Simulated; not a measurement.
Calculation: CAM-B3LYP/cc-pVTZ // B3LYP-D3(BJ)/def2-TZVP, on SH⁺ as a closed-shell singlet. This is an excited spin state; the ground state of SH⁺ is the triplet (X³Σ⁻).

Input:
```yaml
crystal:
  periodic: [false, false, false]
  atoms:
    - { symbol: S, position_ang: [0.685435, -0.000004, -0.000002] }
    - { symbol: H, position_ang: [-0.685435, 0.000004, 0.000002] }
basis:
  gaussian: { orbitals: cc-pVTZ }
hamiltonian:
  xc: cam_b3lyp
total_charge: 1
```

Output:

```
WARN dft: RAYON_NUM_THREADS=2 ignored (pool sized by the plan → 2); use --threads N
Functional definition: CAM-B3LYP
344 factors; their error is unknown
66 factors; integrals over basis functions are off by at most 1.3e-4 eV
mean field evaluation 1: about -10838.4723 eV, gradient 1.3e1 eV
mean field evaluation 2: about -10838.7756 eV, gradient 5.8e0 eV
mean field evaluation 4: about -10838.8291 eV, gradient 9.4e-2 eV
mean field evaluation 8: about -10838.8326 eV, gradient 3.8e-4 eV
mean field -10838.83255649 eV, -398.3197496265 hartree, gradient 3.0e-5 eV, S^2 0.000000; 0 other end points of the search recorded, 0 dependent functions left out
reference -10838.83263119 eV, -398.3197523714 hartree; 8, 8 occupied and 40, 40 virtual orbitals, 344 factors
Total energy: -10838.83263119 eV, -398.3197523714 hartree
```
